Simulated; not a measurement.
Species: H₂S, SMILES `S` (charge 0, multiplicity 1).

### Question
Give a relaxed geometry from PBE0-D3(BJ)/def2-TZVP.

### Answer
H₂S is bent, with two equal S–H bonds, and has no other conformers; this is the end point of the relaxation.
Z-matrix (Å, degrees):
```
S
H 1 1.3412
H 1 1.3412 2 92.30
```
